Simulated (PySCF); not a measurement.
## Gas-phase acidity (ΔG): calculation against experiment

Computed at ωB97X-D3(BJ)/ma-def2-TZVP // PBE0-D3(BJ)/ma-def2-SVP with PySCF (density fitting, grid level 2). Zero-point and thermal terms (298.15 K, 1 bar) come from unscaled PBE0-D3(BJ)/ma-def2-SVP harmonic frequencies, with soft modes damped to free rotors in the entropy.

```jsonl
{"molecule": "cyanoacetic acid, N#CCC(=O)O (C3H3NO2)", "computed / kJ/mol": "1351", "measured / kJ/mol": "1354", "difference": "-3"}
{"molecule": "hydrogen cyanide, C#N (CHN)", "computed / kJ/mol": "1434", "measured / kJ/mol": "1436", "difference": "-2"}
{"molecule": "C#CC(F)(F)F (C3HF3)", "computed / kJ/mol": "1459", "measured / kJ/mol": "1454", "difference": "5"}
{"molecule": "3-butyn-2-one, C#CC(C)=O (C4H4O)", "computed / kJ/mol": "1483", "measured / kJ/mol": "1474", "difference": "9"}
{"molecule": "methyl vinyl ketone, C=CC(C)=O (C4H6O)", "computed / kJ/mol": "1510", "measured / kJ/mol": "1492", "difference": "18"}
{"molecule": "butyraldehyde, CCCC=O (C4H8O)", "computed / kJ/mol": "1512", "measured / kJ/mol": "1498", "difference": "15"}
{"molecule": "methyltrifluorosilane, C[Si](F)(F)F (CH3F3Si)", "computed / kJ/mol": "1537", "measured / kJ/mol": "1515", "difference": "22"}
{"molecule": "1,3-difluorobenzene, Fc1cccc(F)c1 (C6H4F2)", "computed / kJ/mol": "1553", "measured / kJ/mol": "1538", "difference": "15"}
{"molecule": "chlorofluoromethane, FCCl (CH2ClF)", "computed / kJ/mol": "1589", "measured / kJ/mol": "1576", "difference": "13"}
{"molecule": "trimethylsilyl fluoride, C[Si](C)(C)F (C3H9FSi)", "computed / kJ/mol": "1594", "measured / kJ/mol": "1591", "difference": "3"}
{"molecule": "methyl fluoride, CF (CH3F)", "computed / kJ/mol": "1687", "measured / kJ/mol": "1676", "difference": "11"}
```

Measured values: NIST Chemistry WebBook, evaluated or the median of agreeing entries. Evaluated proton affinities, basicities and acidities carry uncertainties of about 8 kJ/mol, some more. Mean signed difference 9.6 kJ/mol, mean absolute 10.5 kJ/mol, over these rows.

**Question.** What do calculation and experiment give for methyl chloride, `CCl` (CH3Cl)?

**Answer.** Computed 1638 kJ/mol, measured 1634 kJ/mol.

Differences come from unrounded values, so a last digit can differ from that of the printed terms.

Time and hardware: 12 timed runs behind this (inputs of 3 to 14 atoms) needed 5.5 s to 29 min of wall time each (median 5.4 min), on one thread of various AMD EPYC, Arm Neoverse and Intel Xeon processors. The hosts were shared, so the times are rough.
